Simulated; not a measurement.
The same path of BClFH (4 atoms, charge 0, multiplicity 1) was run twice with different band settings. Lost on the way: B1–H2, B1–Cl3. Made: H2–Cl3.

Level of theory: RKS PBE0-D4/def2-SVPD.

Relaxed end points:

```xyz
4
Properties=species:S:1:pos:R:3
B 0.246 0.000 0.276
H -0.012 0.000 1.446
Cl 1.906 0.000 -0.276
F -0.715 0.000 -0.623
```

```xyz
4
Properties=species:S:1:pos:R:3
B -0.668 0.000 -0.140
H 1.351 0.000 0.553
Cl 2.598 0.000 0.971
F -1.858 0.000 -0.562
```

Common settings: movable images 7; climbing image yes; spring 5.0 eV/Å²; optimiser quadratic models (default); force threshold 0.05 eV/Å; iteration limit 60; end points relaxed.

| run | start path |
| --- | --- |
| 1 | through a guess of the saddle point |
| 2 | straight line |

(1) What does each run give, and how far can it be trusted?

Answers

(1) Run 1: converged after 13 iterations, highest image 3.632 eV above the first end. Neighbouring images differ by up to 2.0 eV, so the band resolves the path poorly. A vibrational analysis at the climbing image gives one clearly imaginary mode, 817i cm⁻¹: a first-order saddle point.
Run 2: converged after 12 iterations, highest image 3.632 eV above the first end. Neighbouring images differ by up to 2.0 eV, so the band resolves the path poorly. Another band between the same ends (7 images) ends at a top of the same energy, where a vibrational analysis finds 1 clearly imaginary mode.
The orbitals stay closed-shell, which can raise the energy where a bond breaks towards radicals; this wasn't checked here.

Wall-clock times: PBE0-D4/def2-SVPD vibrational analysis, 17 s; PBE0-D4/def2-SVPD relaxation (2 runs, 4 atoms), 9.8 to 25 s each; PBE0-D4/def2-SVPD path search (2 runs, 4 atoms), 2.1 to 2.3 min each. They ran on one thread of Arm Neoverse V2. Launch command: `dft run input.yaml --threads 1 --pin off --max-ram 2048MiB --backend cpu --events-out ev --progress --plain --runs-dir out`. The times give a sense of scale, and aren't a controlled comparison. The hosts were shared, and the program was a development build.
